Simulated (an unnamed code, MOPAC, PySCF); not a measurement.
Dimer: H2O (SMILES O) (first 3 atoms) with C2H2 (SMILES C#C); geometry from B3LYP-D3(BJ)/def2-TZVP, rigid monomers moved along the line of their centres of mass till O1···H6 is 1.94 Å.
(charge 0, multiplicity 1):
```tsv
atom	x (Å)	y (Å)	z (Å)
O	0.0845	-0.3113	-0.1099
H	0.9437	-0.1383	-0.5090
H	-0.5401	0.2448	-0.5874
C	-0.0410	-0.1350	2.8872
C	-0.0742	0.0106	4.0762
H	-0.0097	-0.2582	1.8252
H	-0.1048	0.1354	5.1308
```

Counterpoise-corrected where a basis set is named; no monomer relaxation. Rows marked so take none.

Frozen-core correlation. CBS(a, b) extrapolates the correlation energy as X⁻³ and adds the Hartree–Fock energy of set b. Rows in 3-21G, 6-31G* carry no dispersion term and start afresh at each structure (6-31G* with six Cartesian d functions). The state that PM6, PM7 reach isn't checked; PM7 holds dispersion and hydrogen-bond terms.

The values were computed with the unnamed code (Gaussian basis) for Hartree–Fock, density functionals and correlated methods; MOPAC for PM6, PM7 (differences of heats of formation); PySCF for 3-21G rows, 6-31G* rows. Each number belongs to the level named beside it.

```tsv
level	interaction energy (kcal/mol)
PM6	-1.58
PM7	-0.68
HF/3-21G (no counterpoise)	-8.18
HF/6-31G* (no counterpoise)	-2.31
B3LYP/6-31G*	-2.66
MP2/aug-cc-pVDZ	-1.38
MP2/CBS(aug-cc-pVDZ, aug-cc-pVTZ)	-1.98
CCSD(T)/aug-cc-pVDZ	…
CCSD(T)/CBS(aug-cc-pVDZ, aug-cc-pVTZ)	…
```

Q: Complete the blanks.

A: 
- CCSD(T)/aug-cc-pVDZ, interaction energy (kcal/mol): -1.30
- CCSD(T)/CBS(aug-cc-pVDZ, aug-cc-pVTZ), interaction energy (kcal/mol): -2.05

The unnamed code is a program for electronic structure.
